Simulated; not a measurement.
Born–Oppenheimer molecular dynamics of BH6N (8 atoms, charge 0, multiplicity 1). It starts at the highest image of a converged band. Of that band: Neighbouring images differ by up to 1.2 eV, so the band resolves the path poorly. A vibrational analysis at the climbing image gives one clearly imaginary mode, 1290i cm⁻¹: a first-order saddle point.

Method: RKS PBE0-D4/def2-SVP.

- ensemble: NVE (velocity Verlet)
- time step: 0.5 fs
- steps asked: 200
- starting velocities drawn for: 300 K
- seed: 8908

First frame:

```xyz
8
Properties=species:S:1:pos:R:3
B -0.250 -0.614 -0.016
H 0.861 -0.921 -0.774
H -1.154 -0.848 -0.786
H -0.100 -1.324 0.954
H 0.865 0.037 -0.518
N 0.049 0.907 0.216
H -0.566 1.573 -0.234
H 0.294 1.189 1.157
```

Q: How far do the bonds stretch over the last three quarters of this one trajectory? (Pairs bonded in most of those frames.)

A: 
```csv
bond,mean (Å),spread (Å),shortest,longest
B1–H3,1.214,0.024,1.17,1.26
B1–H4,1.219,0.051,1.14,1.29
B1–N6,1.393,0.028,1.34,1.45
H2–H5,0.769,0.041,0.71,0.83
N6–H7,1.017,0.011,1.00,1.03
N6–H8,1.017,0.014,0.99,1.04
```

Mean temperature of the second half: 1768 K. The conserved energy stayed within 0.32 meV per atom of its start (net change 0.024 meV per atom), so the integration is sound. The system heated up, since it started high on the potential surface and ran downhill. A run of 0.1 ps of so small a system gives no equilibrium averages. The orbitals stay closed-shell, which can raise the energy where a bond breaks towards radicals; this wasn't checked here.

The run took 2.7 min on 1 thread of Arm Neoverse V2 (shared host), peak memory 0.1 GiB.
